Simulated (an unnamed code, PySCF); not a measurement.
Gas-phase enthalpy of formation at 298 K, by the atomisation route, of [N]=C=O (SMILES; CNO). Geometries: B3LYP-D3(BJ)/def2-TZVP minima from the unnamed code. Cores are frozen in the correlated levels unless marked. UHF or UKS for open shells. No spin-orbit coupling. No relativistic terms. CBS(X,Y): correlation extrapolated as X^-3; Hartree-Fock from the larger set. Thermal terms are rigid-rotor harmonic-oscillator values from B3LYP-D3(BJ) frequencies (PySCF) at 298.15 K and 1 atm. 1 Eh = 627.5095 kcal/mol.

```csv
species,count,"E, CCSD(T)/CBS(cc-pVTZ,cc-pVQZ) (unnamed code) (Eh)","E, PBE/def2-TZVPD (unnamed code) (Eh)",measured ΔHf at 0 K (kcal/mol),H(298) - H(0) of the element (kcal/mol)
[N]=C=O,1,-167.82533,-167.89593,-,-
C atom,1,-37.78949,-37.79605,169.98,0.25
N atom,1,-54.52999,-54.53224,112.53,1.04
O atom,1,-75.00383,-75.01069,58.99,1.04
```

Molecule: zero-point energy 6.28, H(298) - H(0) 2.32 kcal/mol. The route leaves out scalar relativity and anharmonic zero-point terms, the atoms' spin-orbit terms, and in the frozen-core level the core correlation. Atomic data: G2/97 table in ASE.

Task: Work out De, D0 and ΔHf at 0 and 298 K at both levels, and their errors against the measured value.

Result: 
The atoms' values sum to 341.50 (0 K) and 2.33 (thermal), in kcal/mol.
- CCSD(T)/CBS(cc-pVTZ,cc-pVQZ): De = 315.02; D0 = 315.02 - 6.28 = 308.74; ΔHf(0 K) = 341.50 - 308.74 = 32.76; ΔHf(298 K) = 32.76 + 2.32 - 2.33 = 32.75; error +2.4.
- PBE/def2-TZVPD: De = 349.49; D0 = 349.49 - 6.28 = 343.21; ΔHf(0 K) = 341.50 - 343.21 = -1.71; ΔHf(298 K) = -1.71 + 2.32 - 2.33 = -1.72; error -32.1.
Measured: 30.4 kcal/mol (Active Thermochemical Tables 1.112 (ions: stationary electron), as tabulated in the package chemicals).
